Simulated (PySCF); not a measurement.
Bonds (- single, = double, # triple, : aromatic): C1-C2 1.522 Å, C2-C3 1.511 Å, C3=O4 1.201 Å, C3-O5 1.343 Å, O5-C6 1.421 Å. C1 carries H7, H8, H9; C2 carries H10, H11; C6 carries H12, H13, H14.

All values are calculated (PySCF 2.14.0 with density-fitted response routines): PBE0/pcSseg-1 with gauge-including orbitals, geometry from GFN2-xTB. No solvent model, one computed conformer, relativity neglected, rapidly exchanging positions averaged.

References, each an isolated molecule treated in the same way: TMS for 13C (σ = 186.93 ppm) and 1H (σ = 31.72 ppm); 17O (σ = 336.08 ppm) vs H2O.

```
      atoms  nucleus  count  Hirshfeld charge  δ (ppm)
H12/H13/H14       1H      3              0.05        ?
         C2      13C      1             -0.07     30.3
         C6      13C      1             -0.04        ?
    H10/H11       1H      2              0.05     2.34
         O4      17O      1             -0.25    438.6
         C1      13C      1             -0.12        ?
         O5      17O      1             -0.11    187.1
   H7/H8/H9       1H      3              0.04     1.12
         C3      13C      1              0.22    181.2
```

Complete the table.

Answers


- C6: 53.6 ppm, methyl carbon bonded to O; deshielded by the electronegative neighbour
- C1: 10.6 ppm, methyl carbon; a saturated carbon with 1 carbon neighbour and no heteroatom attached
- H12/H13/H14: 3.85 ppm, hydrogen on a methyl carbon bonded to O; its carbon carries O, which withdraws density

Shifts are as computed. Against solution values, carbons near 30 ppm lie about +3 ppm off and those near 130 ppm about +5 ppm. Of 1211 compounds with measured shifts, 218 miss one by over three times the rms of a fit or turn the order of signals round; such compounds aren't used in these exercises. Unscaled 17O shifts of doubly bonded oxygen tend to come out too high, by tens of ppm or more. Experimental scales use liquid or dissolved standards, which lie at an offset from isolated H2O (liquid H2O: subtract about 36 ppm).

Run time: the PBE0/pcSseg-1 NMR shielding run behind this (14 atoms in its input) took 18 s of wall time on one thread (processor not recorded).
